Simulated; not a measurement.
Input for the program: R-wB97M-V/def2-TZVPPD on CH4O (SMILES CO) with ghost functions, monomers drawn apart or pushed together. Files ending in .json are basis or fitting sets from the Basis Set Exchange.

Input:
```yaml
crystal:
  periodic: [false, false, false]
  atoms:
    - {symbol: C, position_ang: [0.33690447, -0.27052916, -0.27642208]}
    - {symbol: O, position_ang: [0.52992809, 0.78422274, 0.65793276]}
    - {symbol: H, position_ang: [-0.21442391, -1.10856820, 0.16176226]}
    - {symbol: H, position_ang: [1.32677896, -0.62096859, -0.56477889]}
    - {symbol: H, position_ang: [-0.18588020, 0.07090175, -1.17587299]}
    - {symbol: H, position_ang: [-0.33089921, 1.10811658, 0.94282948]}
basis:
  gaussian:
    orbitals: def2-TZVPPD.json
    ghost_atoms:
      - {symbol: C, position_ang: [1.11488961, 0.08374678, 6.62318808]}
      - {symbol: Si, position_ang: [-0.60484008, -0.56832888, 6.28091510]}
      - {symbol: H, position_ang: [1.58312261, 0.38997799, 5.68743314]}
      - {symbol: H, position_ang: [1.73467062, -0.68395937, 7.09029872]}
      - {symbol: H, position_ang: [1.08025295, 0.94375771, 7.29453989]}
      - {symbol: H, position_ang: [-1.45810117, 0.47408318, 5.65044614]}
      - {symbol: H, position_ang: [-1.27876035, -0.98142044, 7.53793432]}
      - {symbol: H, position_ang: [-0.57346141, -1.74163356, 5.37505498]}
hamiltonian:
  xc: {name: wB97M-V}
scf: {lower_state_search: off}
```

The log:

```
Functional definition: wB97M-V
[...]
these checks for a lower state are left out or cut short: stability, starts, cluster_reference, orbital_swaps, neighbouring_geometries, increment
integrals: 0.34 GiB planned
1364 factors; their error is unknown
integrals: 0.38 GiB planned
465 factors; integrals over basis functions are off by at most 3.9e-5 eV
mean field: 1.75 GiB planned
mean field evaluation 1: about -3145.9501 eV, gradient 4.1e1 eV
mean field evaluation 2: about -3146.0989 eV, gradient 4.2e1 eV
mean field evaluation 4: about -3148.8980 eV, gradient 1.3e0 eV
mean field evaluation 8: about -3148.8938 eV, gradient 4.7e-1 eV
mean field evaluation 16: about -3148.8941 eV, gradient 7.8e-6 eV
mean field -3148.89409284 eV, -115.7197235147 hartree, gradient 7.8e-6 eV, S^2 0.000000; 0 other end points of the search recorded, 0 dependent functions left out
reference -3148.89414085 eV, -115.7197252790 hartree; 9, 9 occupied and 323, 323 virtual orbitals, 1364 factors
Total energy: -3148.89414085 eV, -115.7197252790 hartree
Checks for a lower state left out: stability, starts, cluster_reference, orbital_swaps, neighbouring_geometries, increment
```

The run converged.

Cost: around 9 core-seconds (rough).
